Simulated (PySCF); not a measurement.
Structure problem from calculated spectra and properties.

Formula: C5H6O.

* NMR, other nuclei: isotropic shieldings of nuclei other than C and H, by class: 23 (1 O) ppm [GIAO PBE0/pcSseg-1]
* XPS: C1s 290.2, C1s 290.3, C1s 291.1, C1s 291.3, C1s 291.6, O1s 539.7 eV [ΔSCF SCAN, pcX-2 on the ionised atom, pcseg-1 elsewhere, spin-free X2C]
* 1H NMR: chemical shifts (computed TMS as zero) by class: 7.28 (1 H), 6.37 (1 H), 6.13 (1 H), 2.30 (3 H) ppm [GIAO PBE0/pcSseg-1]
* 13C NMR: chemical shifts (computed TMS as zero) by class: 154.9 (1 C), 144.8 (1 C), 115.9 (1 C), 112.1 (1 C), 15.2 (1 C) ppm [GIAO PBE0/pcSseg-1]
* Valence photoelectron: vertical ionisation energy: 8.39 eV [ΔSCF PBE0/def2-SVPD]
* Rotational structure: rotational constants A, B, C: 8.850, 3.564, 2.582 GHz [PBE0-D3(BJ)/def2-SVP]

Gas-phase values; electronic properties from PySCF, density fitting. Levels stand in brackets. Geometry: PBE0-D3(BJ)/def2-SVP; no solvent, vibrations or thermal averaging. NMR classes are plain means over equivalent atoms (diastereotopic ones count apart unless rotation or inversion swaps them), as if these changed places fast.

Q: What is the compound? Reason from the data.

A: Numbering: `[CH3:1][c:2]1[cH:3][cH:4][cH:5][o:6]1`. Its formula, C5H6O, gives 3 degrees of unsaturation: 1 ring and 2 π bonds in the structure found (Kekulé form). 5 carbons fall into 5 classes; from least to most shielded: substituted aromatic carbon [C2] (154.9 ppm), aromatic CH next to a ring oxygen [C5] (144.8 ppm), aromatic CH carbon [C4] (115.9 ppm), aromatic CH carbon [C3] (112.1 ppm), benzylic-type carbon [C1] (15.2 ppm). Hydrogen classes from least to most shielded: 1 H on an aromatic CH next to a ring oxygen, C5 (7.28 ppm), 1 H on an aromatic CH carbon, C4 (6.37 ppm), 1 H on an aromatic CH carbon, C3 (6.13 ppm), 3 H on a benzylic-type carbon, C1 (2.30 ppm). The other shieldings belong to: 23 ppm, furan-type oxygen [O6]. The core levels belong to: C1s 290.2 eV, aromatic CH carbon [C3]; C1s 290.3 eV, aromatic CH carbon [C4]; C1s 291.1 eV, benzylic-type carbon [C1]; C1s 291.3 eV, aromatic CH next to a ring oxygen [C5]; C1s 291.6 eV, substituted aromatic carbon [C2]; O1s 539.7 eV, furan-type oxygen [O6]. The first electron is taken from the HOMO, whose largest Löwdin shares are 0.26 on the aromatic CH next to a ring oxygen, 0.24 on the substituted aromatic carbon, 0.15 on an aromatic CH carbon and 0.14 on an aromatic CH carbon. The optimised geometry has point group Cs and is an asymmetric top. Structure: `Cc1ccco1`. Computed isomers that give other values at the same levels: `C#C/C=C/OC` (rotational constant A: 17.879 GHz; this holds for the one conformer computed); `C=C1C=C1OC` (rotational constant A: 7.007 GHz; this holds for the one conformer computed); `CC1=CCC1=O` (rotational constant A: 5.432 GHz; this holds for the one conformer computed). The assignments are read from this structure; whether some other isomer fits the data as well wasn't checked.

Time and hardware: 7 timed runs behind this (inputs of 12 atoms) took 10 to 46 s of wall time each (median 32 s), on one thread of Arm Neoverse V1 (where recorded). For example: PBE0/pcSseg-1 NMR shielding, 10 s; TDDFT PBE0/def2-SVPD, 32 s; PBE0-D3(BJ)/def2-SVP geometry optimisation (4 runs), 20 to 46 s each. The times give a sense of scale, and aren't a controlled comparison. Some hosts were shared with other jobs.
